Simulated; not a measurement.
A first try at a single point in a Gaussian basis of CH₃ (charge +1), SMILES [CH3+], using the program's Python interface.

Script `run_energy.py`:
```python
'''Single point of CH3(+) in a Gaussian basis.'''

from pathlib import Path

import dft as az

BASIS_SET = 'aug-cc-pVDZ'
FUNCTIONAL = 'B3LYP'
VDW = 'd3bj'
CHARGE = 1
OCCUPATIONS = 'fermi_dirac'
SIGMA = 0.1

system = (
    az.Crystal.molecule()
    .atom('C', [0.00042, -0.00044, -1e-05])
    .atom('H', [0.27195, 0.60413, 0.88217])
    .atom('H', [-1.00166, 0.10254, -0.44928])
    .atom('H', [0.72929, -0.70623, -0.43289])
)

model = system.calculation()
model = model.basis(gaussian=BASIS_SET)
model = model.functional(FUNCTIONAL, dispersion=VDW)
model = model.charge(CHARGE)
model = model.occupations(OCCUPATIONS, width=SIGMA)
model = model.orbitals()
outcome = model.run(runs_dir='runs')
rep = outcome.report

print(f'E = {rep["free_energy_ev"]:.6f} eV = {rep["free_energy_ev"] / 27.211386246:.7f} Ha')
print('converged:', rep['converged'], ' doubts:', rep['published_state_doubts'] or 'none')

state = rep['mean_field']['state']
print(f'mean field: {state["energy"]["hartree"]:.7f} Ha, <S^2> = {abs(state["spin_squared"]):.4f}, stability: {state.get("stability", {}).get("kind")}')

lines = Path(rep['orbitals_path']).read_text().splitlines()
field_of = lambda key: [line.split('=')[1].strip() for line in lines if line.startswith(key)]
orbitals = [(27.211386 * float(e), s, float(n)) for e, s, n in zip(field_of('Ene='), field_of('Spin='), field_of('Occup='))]
homo = max(e for e, _, n in orbitals if n > 0.5)
lumo = min(e for e, _, n in orbitals if n < 0.5)
print(f'HOMO {homo:.3f} eV, LUMO {lumo:.3f} eV, gap {lumo - homo:.3f} eV')
```

```console
$ python run_energy.py
Traceback (most recent call last):
  File "run_energy.py", line 28, in <module>
    outcome = model.run(runs_dir='runs')
  ...
dft.RefusalError: invalid value for `basis.gaussian`: such a run doesn't read scf.occupations; remove what it names
```
(Library frames cut from the traceback.)

What is wrong, and how is it mended?

The fault: in this program a Gaussian-basis run takes no smearing. Mended:

```diff
--- before
+++ after
@@ -10,4 +10,2 @@
 CHARGE = 1
-OCCUPATIONS = 'fermi_dirac'
-SIGMA = 0.1
 
@@ -25,3 +23,2 @@
 model = model.charge(CHARGE)
-model = model.occupations(OCCUPATIONS, width=SIGMA)
 model = model.orbitals()
```

With that change:

Running `python run_energy.py` prints:
```text
E = -1074.369117 eV = -39.4823368 Ha
converged: True  doubts: none
mean field: -39.4809511 Ha, <S^2> = 0.0000, stability: minimum
HOMO -21.290 eV, LUMO -13.234 eV, gap 8.056 eV
```

Notes:
- Total energies depend on the basis set; only differences at equal settings carry meaning.
- The geometry is a force-field or estimated start, not a minimum of this method, and the basis set is short of its limit.
- b3lyp holds the VWN-RPA fit, as in Gaussian; the form of ORCA and Turbomole is b3lyp5.
- Levels such as HOMO and LUMO are orbital energies: with these approximate functionals they aren't the ionisation energy and electron affinity, and their gap isn't the fundamental gap.
- Wall time of the script: 0.9 s on 1 thread of Arm Neoverse V1 (shared host), peak memory 0.14 GiB.

(Lines on the test bed's own set-up are left out of the output.)
